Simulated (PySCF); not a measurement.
# One shape, several levels: triplet HBS

Wanted: a comparison of 6 runs (U-wB97X/def2-TZVPPD, UB3LYP/def2-TZVPPD, UCAM-B3LYP/def2-TZVPPD, UM06-2X/def2-TZVPPD, UM06-L/def2-TZVPPD, UPBE0/def2-TZVPPD) of triplet HBS. The job is set up through a Python script.

Program for the calculation: PySCF 2.14.0.

2 further runs of the same task are left out: 2 set aside as unsound or not needed.

**1. The system as given**

HBS: 3 atoms, total charge 0, spin state triplet. SMILES of the parent species: `B=S`. Geometry: relaxed at PBE0-D4/def2-TZVP. That shape belongs to the parent species and isn't relaxed for this state.

Bond lengths: B1–S2 1.598 Å, B1–H3 1.175 Å. Angles: S2–B1–H3 180.0°.

**2. A single-point energy at U-wB97X/def2-TZVPPD (run 1)**

calc.py reads:

```python
from pyscf import gto, dft

molecule = gto.Mole()
molecule.atom = '''
B   -0.038660  -0.014560   0.134750
S    0.399170   0.147640  -1.393290
H   -0.360510  -0.133080   1.258530
'''
molecule.spin = 2
molecule.charge = 0
molecule.verbose = 3
molecule.basis = 'def2-tzvppd'
molecule.max_memory = 1860
molecule.build()

mf = dft.UKS(molecule, xc='wb97x')
mf.conv_tol = 1e-10
mf.grids.level = 5
mf.kernel()
if not mf.converged:
    mf = mf.newton().run(mf.mo_coeff, mf.mo_occ)

energy = mf.e_tot
print(f'total energy: {energy:.8f} hartree')
```

Started as:

```bash
$ OMP_NUM_THREADS=1 python calc.py
```

The log of the run:

```text
WARN: HOMO -0.0232932661268237 >= LUMO -0.375582624505392

converged SCF energy = -423.490035465915  <S^2> = 2.0087025  2S+1 = 3.0057961
total energy: -423.49003547 hartree
```

Run time: 27 s. Hardware: 1 thread of Arm Neoverse V2, shared host; peak memory 0.53 GiB.

**3. The energy at UB3LYP/def2-TZVPPD (run 2)**

input.py reads:

```python
from pyscf import gto, dft

system = gto.M(
    atom=[
    ('B', (-0.038660, -0.014560, 0.134750)),
    ('S', (0.399170, 0.147640, -1.393290)),
    ('H', (-0.360510, -0.133080, 1.258530)),
],
    basis='def2-tzvppd',
    max_memory=1860,
    verbose=4,
    charge=0,
    spin=2,
)

mf = dft.UKS(system, xc='b3lyp')
mf.grids.level = 5
mf.conv_tol = 1e-10
mf.kernel()
if not mf.converged:
    mf = mf.newton().run(mf.mo_coeff, mf.mo_occ)

energy = mf.e_tot
print('E = %.10f Eh' % energy)
```

Started as:

```bash
$ OMP_NUM_THREADS=1 python input.py
```

The log of the run:

```text
PySCF version 2.14.0

[INPUT] num. atoms = 3
[INPUT] num. electrons = 22
[INPUT] charge = 0
[INPUT] spin (= nelec alpha-beta = 2S) = 2
[INPUT] symmetry False subgroup None
[INPUT] Mole.unit = angstrom
[INPUT] Symbol           X                Y                Z      unit          X                Y                Z       unit  Magmom
[INPUT]  1 B     -0.038660000000  -0.014560000000   0.134750000000 AA   -0.073056811976  -0.027514412374   0.254640595285 Bohr   0.0
[INPUT]  2 S      0.399170000000   0.147640000000  -1.393290000000 AA    0.754321977143   0.278999165031  -2.632936512095 Bohr   0.0
[INPUT]  3 H     -0.360510000000  -0.133080000000   1.258530000000 AA   -0.681265165167  -0.251484752657   2.378277019549 Bohr   0.0

[... 41 lines left out ...]
[... the frontier-level lines of each cycle are left out ...]
[... 7 lines left out ...]
[... 11 lines left out ...]
[... 11 lines left out ...]
[... 11 lines left out ...]
[... 11 lines left out ...]
[... 1 line left out ...]
cycle= 10 E= -423.527737604728  delta_E= -3.44e-09  |g|= 1.14e-05  |ddm|= 9.33e-05


cycle= 11 E= -423.527737605217  delta_E= -4.89e-10  |g|= 3.21e-06  |ddm|= 8.05e-05


cycle= 12 E= -423.527737605248  delta_E= -3.12e-11  |g|= 1.58e-06  |ddm|= 1.51e-05


Extra cycle  E= -423.527737605252  delta_E= -3.98e-12  |g|= 1.38e-06  |ddm|= 2.68e-06
converged SCF energy = -423.527737605252  <S^2> = 2.0079583  2S+1 = 3.0053009
E = -423.5277376053 Eh
```

Run time: 16 s. Hardware: 1 thread of Arm Neoverse V2, shared host; peak memory 0.52 GiB.

Runs 3 to 5 aren't shown in full; the table further down has their settings and results.

**4. A single-point energy at UPBE0/def2-TZVPPD (run 6)**

calc.py reads:

```python
from pyscf import gto, dft

mol = gto.M(
    atom=[
    ('B', (-0.038660, -0.014560, 0.134750)),
    ('S', (0.399170, 0.147640, -1.393290)),
    ('H', (-0.360510, -0.133080, 1.258530)),
],
    basis='def2-tzvppd',
    max_memory=1860,
    verbose=3,
    spin=2,
)

ks = dft.UKS(mol)
ks.xc = 'pbe0'
ks.conv_tol = 1e-10
ks.grids.level = 5
ks.kernel()
if not ks.converged:
    ks = ks.newton().run(ks.mo_coeff, ks.mo_occ)

e_final = ks.e_tot
print('Final energy', e_final)
```

Started as:

```bash
$ OMP_NUM_THREADS=1 python calc.py
```

The log of the run:

```text
WARN: HOMO -0.0833858554963801 >= LUMO -0.344134528668013

WARN: HOMO -0.121585646957904 >= LUMO -0.241651974356902

WARN: HOMO -0.138682196825695 >= LUMO -0.235637496732888

WARN: HOMO -0.138203488811921 >= LUMO -0.233040086922266

WARN: HOMO -0.138220803881584 >= LUMO -0.231516001497543

WARN: HOMO -0.138318225827799 >= LUMO -0.231485063357262

WARN: HOMO -0.138788144563183 >= LUMO -0.231495092120838

WARN: HOMO -0.138340974024491 >= LUMO -0.231596673643132

WARN: HOMO -0.138253449526378 >= LUMO -0.231779097981384

WARN: HOMO -0.138243770894245 >= LUMO -0.23172794100287

WARN: HOMO -0.13827325409251 >= LUMO -0.231720181875186

WARN: HOMO -0.138268689613916 >= LUMO -0.231719104924849

WARN: HOMO -0.138268243608696 >= LUMO -0.231719857396804

WARN: HOMO -0.138268129426482 >= LUMO -0.231719890117841

converged SCF energy = -423.31016698877  <S^2> = 2.0094439  2S+1 = 3.0062894
Final energy -423.31016698877033
```

It took 17 s on 1 thread of Arm Neoverse V2, shared host; peak memory 0.52 GiB.

**5. The series**

```tsv
run	level	energy (Eh)	dipole moment (D)	HOMO energy (eV)	⟨S²⟩	wall time
1	U-wB97X/def2-TZVPPD	-423.490035	0.30	-6.30	2.009	27 s
2	UB3LYP/def2-TZVPPD	-423.527738	0.41	-3.92	2.008	16 s
3	UCAM-B3LYP/def2-TZVPPD	-423.496801	0.36	-5.38	2.008	23 s
4	UM06-2X/def2-TZVPPD	-423.470450	0.35	-4.92	2.009	41 s
5	UM06-L/def2-TZVPPD	-423.496754	0.42	-3.02	2.014	35 s
6	UPBE0/def2-TZVPPD	-423.310167	0.28	-3.76	2.009	17 s
```

**6. Outcome**

| quantity | value |
| --- | --- |
| run 6: total energy | -423.31017 Eh |
| run 6: dipole moment | 0.28 D |
| run 6: HOMO energy (highest over α and β) | -3.76 eV |
| run 6: ⟨S²⟩ | 2.009 |

**Reading.** The dipole moment (its size) runs from 0.28 D (UPBE0/def2-TZVPPD) to 0.42 D (UM06-L/def2-TZVPPD). Totals of different functionals can't be ranked against each other. All runs together took 2.7 min, the longest 41 s.
